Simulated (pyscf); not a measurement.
HO–AsH–O–GaH₂ + hydrogen (H₂) -> HO–AsH–OH + gallane (GaH₃), a four-centre exchange (singlet surface; Ga–O, H–H broken, H–O, Ga–H formed). PySCF, gas phase, ωB97X-D3(BJ)/def2-SVP geometries. Energies in kcal/mol from the separated reactants.

AM1 to PM7: differences of heats of formation from MOPAC, which are fitted to 298 K values and so differ in kind from electronic energies by zero-point and thermal terms. 

Task: In single points PM3 puts the saddle at 43.0 kcal/mol and the reaction energy at +51.0 kcal/mol. Should these be trusted to within a few kcal/mol? Compare with ωB97M-D3(BJ)/def2-TZVP.

Result: ωB97M-D3(BJ)/def2-TZVP gives ΔE‡ = 27.6 kcal/mol and ΔE = +18.2 kcal/mol. PM3 lies 15.4 kcal/mol over it in the barrier and 32.8 kcal/mol over it in the reaction energy, so on this step it does not hold to within 3.0 kcal/mol. At PM3 this geometry lies under one side, so its ΔE‡ may be no barrier of that level. ωB97M-D3(BJ)/def2-TZVP has limits of its own. On the reactant side the descent ends in a loose complex with H₂ (the As–Ga and Ga–O contacts in it lie within HO–AsH–O–GaH₂), 1.5 kcal/mol under the separated species and 31.0 kcal/mol under the saddle at ωB97X-D3(BJ)/def2-TZVP. On the product side the descent ends in an adduct with a Ga–O contact, 16.4 kcal/mol under the separated species and 22.4 kcal/mol under the saddle at ωB97X-D3(BJ)/def2-TZVP. What is counted as broken (Ga–O) persists as a longer contact in the product adduct; parting that adduct is a step of its own. At the saddle there is also a short Ga–H contact that neither side keeps. HO–AsH–O–GaH₂ is closed by a dative Ga–O contact into a four-membered As–O–Ga–O ring, which also brings As and Ga close together. This is the saddle that the search found; another between the same sides may lie lower. In the def2 sets elements up to Kr have no core potential.
